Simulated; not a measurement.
Input (PBE0/def2-QZVPP): A basis named .json is the Basis Set Exchange file of that set.

Input:
```yaml
crystal:
  periodic: [false, false, false]
  atoms:
    - {symbol: Cl, position_ang: [0.00000000, 0.00000000, 0.00000000]}
basis:
  gaussian:
    orbitals: def2-QZVPP.json
hamiltonian:
  xc: {name: PBE0}
total_charge: -1
scf: {lower_state_search: full}
```

End of the output:

```
integrals: 0.01 GiB planned
366 factors; their error is unknown
mean field: 0.12 GiB planned
mean field evaluation 1: about -12519.4012 eV, gradient 2.7e1 eV
mean field evaluation 2: about -12519.4779 eV, gradient 2.9e1 eV
mean field evaluation 4: about -12521.0026 eV, gradient 1.3e-1 eV
mean field evaluation 8: about -12521.0173 eV, gradient 3.3e-4 eV
mean field -12521.01725972 eV, -460.1388972442 hartree, gradient 2.1e-5 eV, S^2 0.000000; 0 other end points of the search recorded, 0 dependent functions left out
reference -12521.01727651 eV, -460.1388978612 hartree; 9, 9 occupied and 61, 61 virtual orbitals, 366 factors
Total energy: -12521.01727651 eV, -460.1388978612 hartree
```
